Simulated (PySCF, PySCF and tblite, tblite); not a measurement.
# C4H11N: conformers and averaged spectra, part 2 of 4

PySCF and tblite. Atoms count from 0.

## 10. Single-point energy, conformer 2: PBE0/def2-TZVP in chloroform

Job settings and geometry (Å):

```
{"job": {"xc": "PBE0", "basis": "def2-TZVP", "solvent": "chloroform", "kind": "sp"}, "charge": 0, "multiplicity": 1}
C      2.016309     0.286016    -0.022158
N      0.815880    -0.127294     0.659851
C     -0.361040    -0.279794    -0.176951
C     -1.438862    -1.002739     0.615161
C     -0.859507     1.075189    -0.662491
H      1.933955     1.329345    -0.364982
H      2.274525    -0.330463    -0.912311
H      2.869329     0.248999     0.671904
H      0.987811    -1.001334     1.149759
H     -0.130929    -0.894312    -1.080865
H     -1.705353    -0.421636     1.512081
H     -2.346024    -1.148550     0.010365
H     -1.093395    -1.996770     0.943922
H     -1.095111     1.719182     0.199587
H     -0.109320     1.593350    -1.278262
H     -1.765867     0.959758    -1.276019
```

The log of the run:

```text
coarse grid: 12232 points
cycle   1  E = -213.5791515076  dE =  2.414e-01  |g| = 4.167e-01  |ddm| = 2.586e+00
cycle   2  E = -213.5673846077  dE =  1.177e-02  |g| = 4.825e-01  |ddm| = 8.304e-01
cycle   3  E = -213.6240657709  dE = -5.668e-02  |g| = 4.834e-02  |ddm| = 4.829e-01
cycle   4  E = -213.6243766405  dE = -3.109e-04  |g| = 2.862e-02  |ddm| = 5.362e-02
cycle   5  E = -213.6245453047  dE = -1.687e-04  |g| = 3.206e-03  |ddm| = 2.269e-02
cycle   6  E = -213.6245472384  dE = -1.934e-06  |g| = 1.101e-03  |ddm| = 3.054e-03
final grid: 114920 points
cycle   7  E = -213.6111683966  dE = -7.159e-05  |g| = 8.820e-03  |ddm| = 7.023e-02
cycle   8  E = -213.6111613933  dE =  7.003e-06  |g| = 1.024e-02  |ddm| = 1.657e-02
cycle   9  E = -213.6111876568  dE = -2.626e-05  |g| = 7.447e-04  |ddm| = 8.792e-03
cycle  10  E = -213.6111877570  dE = -1.001e-07  |g| = 3.201e-04  |ddm| = 8.037e-04
cycle  11  E = -213.6111877774  dE = -2.039e-08  |g| = 5.236e-05  |ddm| = 2.600e-04
cycle  12  E = -213.6111877779  dE = -5.163e-10  |g| = 2.159e-05  |ddm| = 6.570e-05
converged SCF energy = -213.6111877779
```

It took 8.7 s on 1 thread of Arm Neoverse V2, shared host; peak memory 0.9 GiB.

Key values: HOMO -6.38 eV, LUMO 1.28 eV; dipole 1.17 D.

## 11. Shieldings, conformer 3: PBE0/pcSseg-1 in chloroform

Job settings and geometry (Å):

```
{"job": {"xc": "PBE0", "basis": "pcSseg-1", "solvent": "chloroform", "kind": "nmr", "pop": false}, "charge": 0, "multiplicity": 1}
C      1.809734    -0.084659    -0.252586
N      0.887944    -0.179805     0.853265
C     -0.530214    -0.025246     0.557915
C     -0.837066     1.395779     0.101544
C     -1.097199    -1.058028    -0.420021
H      1.780980     0.924912    -0.692271
H      1.647340    -0.807034    -1.081168
H      2.835431    -0.235480     0.117127
H      1.034226    -1.053863     1.350984
H     -1.043621    -0.170251     1.525266
H     -1.923732     1.559696     0.042113
H     -0.408387     2.123402     0.806566
H     -0.421204     1.600886    -0.898259
H     -0.883173    -2.084203    -0.080141
H     -2.189736    -0.956956    -0.513546
H     -0.668922    -0.940204    -1.428200
```

The log of the run:

```text
coarse grid: 12232 points
cycle   1  E = -213.4324167361  dE =  2.415e-01  |g| = 4.000e-01  |ddm| = 3.211e+00
cycle   2  E = -213.4263508081  dE =  6.066e-03  |g| = 4.427e-01  |ddm| = 7.599e-01
cycle   3  E = -213.4745120788  dE = -4.816e-02  |g| = 3.923e-02  |ddm| = 4.042e-01
cycle   4  E = -213.4747439816  dE = -2.319e-04  |g| = 1.874e-02  |ddm| = 4.037e-02
cycle   5  E = -213.4748147363  dE = -7.075e-05  |g| = 4.574e-03  |ddm| = 1.711e-02
cycle   6  E = -213.4748190493  dE = -4.313e-06  |g| = 7.216e-04  |ddm| = 4.060e-03
final grid: 114920 points
cycle   7  E = -213.5036251921  dE = -3.371e-05  |g| = 8.680e-03  |ddm| = 2.432e-02
cycle   8  E = -213.5036184925  dE =  6.700e-06  |g| = 1.019e-02  |ddm| = 1.637e-02
cycle   9  E = -213.5036446778  dE = -2.619e-05  |g| = 4.819e-04  |ddm| = 8.845e-03
cycle  10  E = -213.5036447181  dE = -4.024e-08  |g| = 2.061e-04  |ddm| = 4.802e-04
cycle  11  E = -213.5036447267  dE = -8.620e-09  |g| = 4.086e-05  |ddm| = 1.720e-04
cycle  12  E = -213.5036447270  dE = -3.200e-10  |g| = 1.256e-05  |ddm| = 4.573e-05
converged SCF energy = -213.5036447270

GIAO shielding tensors (ppm)
atom      isotropic    diamagn.    paramagn.     s11        s22        s33       span
  0 C      157.749     245.256     -87.507    137.141    151.548    184.559     47.418
  1 N      217.713     320.053    -102.341    179.473    194.294    279.371     99.898
  2 C      136.293     242.891    -106.598    116.012    133.486    159.381     43.369
  3 C      163.213     247.854     -84.642    140.479    160.957    188.202     47.722
  4 C      164.208     249.222     -85.014    138.547    164.667    189.411     50.864
  5 H       29.066      29.975      -0.909     24.429     28.016     34.754     10.325
  6 H       28.879      30.025      -1.146     23.725     27.666     35.247     11.522
  7 H       28.957      28.276       0.681     24.507     26.661     35.702     11.194
  8 H       31.016      33.449      -2.433     21.946     30.036     41.064     19.118
  9 H       28.383      31.162      -2.779     24.853     26.704     33.592      8.739
 10 H       30.268      29.623       0.645     26.142     28.198     36.464     10.322
 11 H       30.219      29.670       0.548     26.272     27.400     36.984     10.713
 12 H       29.976      30.759      -0.782     26.530     29.278     34.120      7.590
 13 H       30.549      30.533       0.016     26.589     27.864     37.194     10.605
 14 H       30.363      30.029       0.334     25.979     28.606     36.504     10.524
 15 H       29.702      31.018      -1.316     26.026     29.116     33.965      7.939
```

Run time: 8.8 s. Hardware: 1 thread of Arm Neoverse V2, shared host; peak memory 0.84 GiB.

Key values: HOMO -6.20 eV, LUMO 1.46 eV; dipole 1.15 D.

## 12. Single-point energy, conformer 3: PBE0/def2-TZVP in chloroform

The job, as its differences from that of step 11:

```diff
@@ -1,2 +1,2 @@
-{"job": {"xc": "PBE0", "basis": "pcSseg-1", "solvent": "chloroform", "kind": "nmr", "pop": false}, "charge": 0, "multiplicity": 1}
+{"job": {"xc": "PBE0", "basis": "def2-TZVP", "solvent": "chloroform", "kind": "sp"}, "charge": 0, "multiplicity": 1}
 C      1.809734    -0.084659    -0.252586
```

The log of the run:

```text
coarse grid: 12232 points
cycle   1  E = -213.5751627744  dE =  2.272e-01  |g| = 4.198e-01  |ddm| = 2.598e+00
cycle   2  E = -213.5643997769  dE =  1.076e-02  |g| = 4.814e-01  |ddm| = 9.445e-01
cycle   3  E = -213.6206286491  dE = -5.623e-02  |g| = 4.757e-02  |ddm| = 5.718e-01
cycle   4  E = -213.6209608996  dE = -3.323e-04  |g| = 2.549e-02  |ddm| = 5.784e-02
cycle   5  E = -213.6210929708  dE = -1.321e-04  |g| = 5.058e-03  |ddm| = 2.326e-02
cycle   6  E = -213.6210982549  dE = -5.284e-06  |g| = 9.761e-04  |ddm| = 4.178e-03
final grid: 114920 points
cycle   7  E = -213.6080401281  dE = -7.652e-05  |g| = 8.976e-03  |ddm| = 6.673e-02
cycle   8  E = -213.6080323471  dE =  7.781e-06  |g| = 1.053e-02  |ddm| = 1.880e-02
cycle   9  E = -213.6080600421  dE = -2.770e-05  |g| = 6.670e-04  |ddm| = 1.014e-02
cycle  10  E = -213.6080601193  dE = -7.725e-08  |g| = 3.139e-04  |ddm| = 8.547e-04
cycle  11  E = -213.6080601388  dE = -1.945e-08  |g| = 6.698e-05  |ddm| = 2.722e-04
cycle  12  E = -213.6080601397  dE = -9.045e-10  |g| = 1.720e-05  |ddm| = 7.660e-05
converged SCF energy = -213.6080601397
```

Run time: 8.7 s. Hardware: 1 thread of Arm Neoverse V2, shared host; peak memory 0.89 GiB.

In short: HOMO -6.24 eV, LUMO 1.20 eV; dipole 1.13 D.

## 13. Couplings, conformer 1: B3LYP/pcJ-1

Job settings and geometry (Å):

```
{"job": {"xc": "B3LYP", "basis": "pcJ-1", "kind": "j"}, "charge": 0, "multiplicity": 1}
C      2.049458     0.037067     0.144365
N      0.801619    -0.656244     0.332285
C     -0.341604    -0.136473    -0.396808
C     -1.496336    -1.119188    -0.269746
C     -0.769518     1.275031     0.010491
H      2.334624     0.003002    -0.920557
H      2.847046    -0.472936     0.706440
H      2.061355     1.106034     0.448832
H      0.574770    -0.728997     1.322232
H     -0.038746    -0.104258    -1.460803
H     -1.181840    -2.122583    -0.590280
H     -1.832485    -1.188764     0.779209
H     -2.361289    -0.805181    -0.873297
H     -1.099122     1.289155     1.063582
H      0.052390     1.999339    -0.095481
H     -1.607922     1.633941    -0.606820
```

The log of the run:

```text
coarse grid: 12232 points
cycle   1  E = -213.7132059092  dE =  1.892e-01  |g| = 4.848e-01  |ddm| = 2.836e+00
cycle   2  E = -213.6851711124  dE =  2.803e-02  |g| = 5.959e-01  |ddm| = 1.006e+00
cycle   3  E = -213.7726996825  dE = -8.753e-02  |g| = 5.932e-02  |ddm| = 5.919e-01
cycle   4  E = -213.7731395914  dE = -4.399e-04  |g| = 3.564e-02  |ddm| = 6.904e-02
cycle   5  E = -213.7733954984  dE = -2.559e-04  |g| = 5.671e-03  |ddm| = 2.863e-02
cycle   6  E = -213.7734015083  dE = -6.010e-06  |g| = 1.468e-03  |ddm| = 5.507e-03
final grid: 114920 points
cycle   7  E = -213.8144224679  dE = -9.050e-05  |g| = 7.021e-03  |ddm| = 1.925e-02
cycle   8  E = -213.8144152002  dE =  7.268e-06  |g| = 8.797e-03  |ddm| = 1.310e-02
cycle   9  E = -213.8144349451  dE = -1.974e-05  |g| = 4.402e-04  |ddm| = 7.573e-03
cycle  10  E = -213.8144349567  dE = -1.167e-08  |g| = 3.695e-04  |ddm| = 5.905e-04
cycle  11  E = -213.8144349854  dE = -2.869e-08  |g| = 4.056e-05  |ddm| = 2.632e-04
cycle  12  E = -213.8144349857  dE = -2.580e-10  |g| = 1.714e-05  |ddm| = 4.494e-05
converged SCF energy = -213.8144349857

Indirect spin-spin couplings (Hz)
  i      j    bonds     total        FC       PSO       DSO        SD
  0 C    1 N    1     -5.789    -5.375     0.259    -0.079    -0.594
  0 C    2 C    2     -0.810    -0.551    -0.245    -0.013         -
  0 C    3 C    3      5.526     5.547     0.063    -0.085         -
  0 C    4 C    3      1.846     1.880    -0.031    -0.003         -
  0 C    5 H    1    138.621   137.175     0.748     0.699         -
  0 C    6 H    1    139.395   137.953     0.783     0.659         -
  0 C    7 H    1    132.703   131.218     0.770     0.716         -
  0 C    8 H    2     -0.693    -0.651     0.370    -0.412         -
  0 C    9 H    3      2.733     2.728    -0.034     0.039         -
  0 C   11 H    4     -0.304    -0.291     0.293    -0.305         -
  0 C   12 H    4      2.018     2.039     0.331    -0.352         -
  0 C   14 H    4      0.415     0.390    -0.194     0.219         -
  0 C   15 H    4      0.536     0.563     0.283    -0.310         -
  1 N    2 C    1     -5.502    -5.138     0.400    -0.105    -0.659
  1 N    3 C    2     -4.935    -5.106     0.145    -0.008     0.034
  1 N    4 C    2      1.360     1.109     0.254     0.003    -0.005
  1 N    5 H    2     -2.501    -2.349    -0.207     0.063    -0.008
  1 N    6 H    2     -3.044    -2.946    -0.185     0.075     0.011
  1 N    7 H    2      0.011     0.143    -0.263     0.118     0.014
  1 N    8 H    1    -70.490   -66.926    -2.927    -0.402    -0.234
  1 N    9 H    2     -2.536    -2.445    -0.095     0.007    -0.002
  1 N   10 H    3     -1.437    -1.490     0.091    -0.050     0.012
  1 N   11 H    3     -1.849    -1.806    -0.055    -0.014     0.025
  1 N   12 H    3     -9.006    -9.055    -0.123     0.176    -0.003
  1 N   13 H    3     -0.809    -0.802    -0.029     0.014     0.008
  1 N   14 H    3     -0.305    -0.395     0.039     0.018     0.033
  1 N   15 H    3     -2.002    -2.076    -0.089     0.184    -0.021
  2 C    3 C    1     40.247    40.673    -0.646     0.220         -
  2 C    4 C    1     35.759    36.213    -0.676     0.223         -
  2 C    5 H    3      2.272     2.284    -0.049     0.037         -
  2 C    6 H    3     12.321    12.386     0.416    -0.480         -
  2 C    7 H    3      1.689     1.750    -0.027    -0.034         -
  2 C    8 H    2     -0.955    -1.023     0.287    -0.219         -
  2 C    9 H    1    136.383   134.961     0.273     1.149         -
  2 C   10 H    2     -4.269    -4.255     0.064    -0.078         -
  2 C   11 H    2     -5.048    -5.080     0.100    -0.068         -
  2 C   12 H    2     -1.153    -1.157     0.090    -0.085         -
  2 C   13 H    2     -4.438    -4.464     0.077    -0.052         -
  2 C   14 H    2     -3.509    -3.493     0.054    -0.071         -
  2 C   15 H    2     -1.432    -1.456     0.097    -0.073         -
  3 C    4 C    2      2.814     3.047    -0.231    -0.002         -
  3 C    7 H    4      0.168     0.198     0.278    -0.308         -
  3 C    8 H    3      1.112     1.113    -0.014     0.013         -
  3 C    9 H    2     -4.084    -4.012     0.041    -0.114         -
  3 C   10 H    1    136.755   135.090     1.018     0.647         -
  3 C   11 H    1    128.640   126.744     1.219     0.677         -
  3 C   12 H    1    131.047   129.206     1.201     0.640         -
  3 C   13 H    3      3.599     3.619    -0.013    -0.006         -
  3 C   14 H    3     10.996    11.043     0.406    -0.453         -
  3 C   15 H    3      1.289     1.306    -0.009    -0.008         -
  4 C    5 H    4      0.445     0.449     0.121    -0.126         -
  4 C    6 H    4     -0.598    -0.567     0.289    -0.321         -
  4 C    8 H    3      2.025     1.944     0.114    -0.033         -
  4 C    9 H    2     -0.222    -0.162     0.041    -0.102         -
  4 C   10 H    3     10.802    10.865     0.395    -0.458         -
  4 C   11 H    3      3.715     3.756    -0.030    -0.011         -
  4 C   12 H    3      1.170     1.200    -0.032     0.002         -
  4 C   13 H    1    129.685   127.782     1.218     0.685         -
  4 C   14 H    1    132.367   130.506     1.189     0.672         -
  4 C   15 H    1    130.700   128.836     1.217     0.647         -
  5 H    6 H    2    -15.968   -15.965     2.393    -2.396         -
  5 H    7 H    2    -10.917   -10.956     2.264    -2.225         -
  5 H    8 H    3     16.497    16.588     3.526    -3.617         -
  5 H    9 H    4     -0.216    -0.279    -1.613     1.676         -
  5 H   12 H    5     -0.251    -0.185     0.890    -0.957         -
  6 H    7 H    2    -11.403   -11.431     2.404    -2.376         -
  6 H    8 H    3      3.220     3.338     0.425    -0.542         -
  6 H   14 H    5     -0.219    -0.155     0.915    -0.979         -
  6 H   15 H    5     -0.170    -0.080     1.433    -1.523         -
  7 H    8 H    3      1.294     1.456     0.856    -1.018         -
  7 H    9 H    4      0.206     0.330     0.405    -0.528         -
  7 H   12 H    5     -0.206    -0.130     1.085    -1.161         -
  7 H   14 H    5     -0.403    -0.578    -2.412     2.587         -
  7 H   15 H    5     -0.197    -0.154     0.852    -0.896         -
  8 H    9 H    3     14.237    14.322     3.471    -3.556         -
  8 H   10 H    4     -0.283    -0.178     0.416    -0.522         -
  8 H   12 H    4     -0.476    -0.388     1.638    -1.726         -
  8 H   13 H    4     -0.172    -0.184    -1.262     1.274         -
  8 H   14 H    4     -0.369    -0.187     0.576    -0.758         -
  8 H   15 H    4     -0.746    -0.650     1.616    -1.711         -
  9 H   10 H    3      3.934     4.011     0.173    -0.250         -
  9 H   11 H    3     14.247    14.364     2.637    -2.753         -
  9 H   12 H    3      3.719     3.807     0.217    -0.304         -
  9 H   13 H    3     13.607    13.716     2.609    -2.718         -
  9 H   14 H    3      3.780     3.866     0.178    -0.264         -
  9 H   15 H    3      2.725     2.792     0.180    -0.247         -
 10 H   11 H    2    -13.499   -13.609     2.480    -2.370         -
 10 H   12 H    2    -13.023   -13.111     2.662    -2.574         -
 10 H   13 H    4     -0.299    -0.219     1.514    -1.595         -
 10 H   14 H    4      3.709     3.779     1.744    -1.814         -
 10 H   15 H    4      0.285     0.373     1.455    -1.543         -
 11 H   12 H    2    -14.150   -14.272     2.476    -2.354         -
 11 H   13 H    4     -0.278    -0.308    -1.168     1.198         -
 11 H   14 H    4     -0.367    -0.276     1.469    -1.559         -
 11 H   15 H    4     -0.359    -0.249     0.510    -0.620         -
 12 H   13 H    4     -0.323    -0.221     0.448    -0.550         -
 12 H   14 H    4      0.230     0.315     1.428    -1.514         -
 12 H   15 H    4      0.282     0.269    -1.176     1.189         -
 13 H   14 H    2    -13.058   -13.196     2.420    -2.282         -
 13 H   15 H    2    -14.186   -14.310     2.469    -2.346         -
 14 H   15 H    2    -14.248   -14.380     2.494    -2.362         -
```

Wall time 28 s (1 thread of Arm Neoverse V2, shared host); peak memory 0.99 GiB.

Key values: HOMO -5.95 eV, LUMO 1.17 eV; dipole 0.84 D.

(Continued in part 3 of 4.)
